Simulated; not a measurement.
Input (MP2/def2-TZVP):

Input:
```yaml
crystal:
  periodic: [false, false, false]
  atoms:
    - {symbol: N, position_ang: [0.00073453, -0.00649234, 0.32080948]}
    - {symbol: O, position_ang: [0.02743334, 1.09989995, -0.11821611]}
    - {symbol: O, position_ang: [-0.02807606, -1.09421916, -0.16249219]}
basis:
  gaussian:
    orbitals: def2-TZVP
magnetization: {spin_polarized: true, initial_magnetization: 1}
correlation: {method: mp2, electrons: outside_noble_gas}
relax: {f_tol: 0.003, max_steps: 100}
```

From its output:

```
integrals: 0.04 GiB planned
661 factors; integrals over basis functions are off by at most 3.1e-4 eV
mean field: 0.18 GiB planned
mean field evaluation 1024: about -5554.3804 eV, gradient 1.6e-8 eV
mean field -5554.38039075 eV, -204.1197144659 hartree, gradient 1.9e-10 eV, S^2 0.770952; 1 other end points of the search recorded, 0 dependent functions left out
3 core orbitals not correlated
reference -5554.38039075 eV, -204.1197144659 hartree; 9, 8 occupied and 81, 82 virtual orbitals, 661 factors
densities: 0.20 GiB planned
second order -18.14998949 eV of doubles, -0.00000000 eV of singles
the calculation of the forces begins
WARN: the results are in doubt because the forces break the atoms' symmetry
relax step  42: F+E_penalty+E_count = -5572.53038025 eV  Δ(F+E_penalty+E_count) = +4.451e-4 eV  max|allowed force component| = 1.116e2 eV/Å  Δτ_max = 0.0000 Å  (205 SCF iters, rejected (line search))
Unfinished report: …
this run last wrote the structure of step 20 to …
Error: geometry relaxation stalled after 42 steps at max|allowed force component| = 3.57e-1 eV/Å: a line search along the steepest descent rejected every trial down to a displacement of 5.4e-6 Å, where the energy changed by +4.45e-4 eV against the -5.68e-6 eV the forces predict — the energy disagrees with the forces at that scale, which further steps cannot mend; in a Gaussian basis set `accuracy: high`, else tighten `scf.convergence` (under a hybrid functional on plane waves `scf.exx.energy_threshold` too), narrow the smearing (`scf.occupations.width`), refine the k-mesh (`kpoints`) and, where the input allows it, the basis (`basis.ecutwfc`)
```

Convergence was not reached.
